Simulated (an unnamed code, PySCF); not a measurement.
System: C2H7ClSi2, net charge 0, singlet state. SMILES: [SiH2]([SiH2]Cl)C=C
Geometry from a B3LYP-D3(BJ)/def2-TZVP (unnamed code) optimisation:
```xyz
12

C     -3.1280     0.4618    -0.0070
C     -1.9262     0.3177    -0.5623
Si    -0.8021    -1.1309    -0.2418
Si     1.1438    -0.3708     0.8236
Cl     1.9558     1.1354    -0.3658
H     -3.5450    -0.2844     0.6609
H     -3.7496     1.3307    -0.1961
H     -1.5643     1.1043    -1.2200
H     -1.4954    -2.1191     0.6227
H     -0.3944    -1.7872    -1.5089
H      0.8621     0.2210     2.1512
H      2.1781    -1.4193     0.9788
```


Property: enthalpy of formation at 298 K (from the atomisation energy, B3LYP-D3(BJ)/def2-TZVP harmonic zero-point and thermal terms from PySCF, and the atoms' enthalpies of formation in the G2/97 table, which holds older values for B and Si; no spin-orbit terms, and no core term in the frozen-core levels), in kcal/mol. Cores are frozen in the correlated levels unless marked. UHF or UKS for open shells. Spin-orbit coupling is left out. Non-relativistic. The coupled-cluster limit lacks core correlation, which all-electron functionals hold. Basis-set limits of correlation are two-point, X^-3; Hartree-Fock from the larger set.

| level | program | enthalpy of formation at 298 K (kcal/mol) | minus last row |
|---|---|---|---|
| HF/6-31G* | unnamed code | 242.4 | 255.0 |
| HF/aug-cc-pV(T+d)Z | unnamed code | 230.1 | 242.7 |
| BLYP/def2-TZVPD | unnamed code | 14.0 | 26.6 |
| revPBE/def2-TZVPD | unnamed code | 19.3 | 31.9 |
| CAM-B3LYP-D4/def2-TZVPD | unnamed code + dftd4 | -10.6 | 2.0 |
| B2GP-PLYP-D3(BJ)/def2-TZVPD | unnamed code + dftd3 | 0.4 | 13.0 |
| PBE-QIDH/def2-TZVPD | unnamed code | -0.9 | 11.7 |
| RPA@PBE/cc-pV(T+d)Z | unnamed code | 59.8 | 72.4 |
| MP2/6-31G | unnamed code | 184.2 | 196.8 |
| RI-MP2/cc-pV(T+d)Z | unnamed code | 9.5 | 22.1 |
| SCS-MP2/STO-3G | unnamed code | -108.4 | -95.8 |
| SCS-MP2/cc-pV(D+d)Z | unnamed code | 63.6 | 76.2 |
| CCSD(T)/STO-3G | unnamed code | -121.9 | -109.3 |
| CCSD(T)/cc-pwCVTZ | unnamed code | 14.1 | 26.7 |
| CCSD(T)/CBS(aug-cc-pV(T+d)Z,aug-cc-pV(Q+d)Z) | unnamed code | -12.6 | 0.0 |
